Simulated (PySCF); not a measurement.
Gas-phase reaction: 5 CHCl₂ + C₃H₅ (allyl) ⇌ 3 t-C₂H₂Cl₂ + 2 CH₂Cl₂

Energies from PySCF, thermal terms from the rigid-rotor harmonic-oscillator model, ideal gas at 1 bar. † marks an energy on the PBE0/def2-TZVP geometry and frequencies; other levels use their own. MP2 freezes the core. Open shells (unrestricted): CHCl₂ (multiplicity 2), C₃H₅ (allyl) (multiplicity 2); the rest are closed-shell singlets. B3LYP is the form with VWN-RPA correlation. CHCl₂: computed as isolated molecules; such fragments, hydroxides, amides, oligomers or adducts are transient or little studied in the gas. MP2 isn't extrapolated to the basis-set limit. Warning, spin contamination: C₃H₅ (allyl) (HF/def2-TZVP†, MP2/def2-SVP†, MP2/def2-TZVPP†).

```
level               ΔH°(298 K), kJ
------------------  --------------
B3LYP/def2-TZVP†               [?]
HF/def2-TZVP†                  [?]
MP2/def2-SVP†                 -849
MP2/def2-TZVPP†               -874
PBE0/def2-TZVP                 [?]
r2SCAN/def2-TZVP†             -662
ωB97M-V/def2-TZVP†            -782
```

Problem. Fill in the missing entries.

Solution. 
- B3LYP/def2-TZVP†, ΔH°(298 K), kJ: -711
- HF/def2-TZVP†, ΔH°(298 K), kJ: -480
- PBE0/def2-TZVP, ΔH°(298 K), kJ: -709
